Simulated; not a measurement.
Compare A (`C1[C@H]2[C@@H]3[C@H]2[C@@H]2[C@H]1[C@H]32`) with its isomer B (`C1=C[C@H]2C=C[C@@H]1C2`).

Program: an electronic-structure code. Geometries: PBE0-D4/def2-TZVP. ΔE: electronic, gas phase. CCSD(T)/CBS adds triple-zeta CCSD(T) − MP2 to the extrapolated MP2 energy (def2 sets, frozen cores). Functionals use def2-TZVPP.

A:

```xyz
15

C    -1.359    0.522    0.127
C    -0.807   -0.570   -0.749
C     0.618   -0.269   -1.138
C     0.330   -1.280   -0.060
C     0.813   -0.280    1.005
C    -0.089    0.914    0.833
C     1.101    0.730   -0.074
H    -1.782    1.347   -0.455
H    -2.121    0.153    0.819
H    -1.430   -1.127   -1.437
H     1.027   -0.416   -2.128
H     0.476   -2.350   -0.062
H     1.368   -0.504    1.905
H    -0.063    1.701    1.577
H     1.919    1.430   -0.161
```

B:

```xyz
15

C    -0.598   -1.341    0.370
C    -0.528   -1.073   -0.929
C     0.271    0.225   -1.079
C    -0.553    1.341   -0.432
C    -0.624    1.074    0.867
C     0.154   -0.225    1.102
C     1.283   -0.001    0.069
H    -1.128   -2.148    0.857
H    -0.987   -1.611   -1.746
H     0.666    0.433   -2.071
H    -1.028    2.149   -0.973
H    -1.168    1.612    1.630
H     0.440   -0.433    2.131
H     1.891    0.881    0.284
H     1.909   -0.883   -0.079
```

Question: Which isomer does CCSD(T)/CBS put lower? Give the gap. (An estimate is asked.)

Answer: The calculation gave: B, by 96.6 kJ/mol.

Question: Give E(B) − E(A) in kJ/mol with MP2/def2-TZVPP, PBE-D4, HF/def2-TZVPP, LDA (SPW92), CCSD(T)/def2-SVP, ωB97M-V, B2PLYP. (Estimate.)

Answer: the program gave: MP2/def2-TZVPP -83.5, PBE-D4 -69.6, HF/def2-TZVPP -98.2, LDA (SPW92) -45.7, CCSD(T)/def2-SVP -92.4, ωB97M-V -76.4, B2PLYP -96.3. None reverses the order clearly.

Question: Does the order hold for the free energy at 298.15 K (harmonic terms from PBE0-D4)? (Best estimate.)

Answer: the program gave: Yes: G(B) − G(A) = -96.8 kJ/mol.

Largest T1 diagnostic: 0.011.

From r2SCAN to r2SCAN0 (25 % exact exchange), in def2-TZVPP and without D4, E(B) − E(A) moves by +11.7 kJ/mol. Leaving LDA and LC-ωPBE aside and taking each functional with its dispersion term where it has one, the values, not all of them listed here, spread over 57.1 kJ/mol, from BLYP-D4 to PBE0-D4. LDA lies +20.6 kJ/mol from PBE without D4.

Wall times of runs on species here (15 atoms): BLYP-D4/def2-TZVPP single point (2 runs), 2.4 to 2.6 s each; PBE-D4/def2-TZVPP single point (2 runs), 3.1 s each; LC-wPBE/def2-TZVPP single point (2 runs), 2.5 to 4.3 s each; B97M-V/def2-TZVPP single point (2 runs), 3.3 to 5.5 s each; CCSD(T)/def2-TZVPP single point (2 runs), 7.5 to 15 s each; PBE0-D4/def2-TZVP vibrational analysis (2 runs), 95 s to 3.8 min each. They ran on one NVIDIA H100 GPU, with 2 threads of AMD EPYC 7R13. The hosts and some GPUs were shared, so the times are rough. The program was a development build.
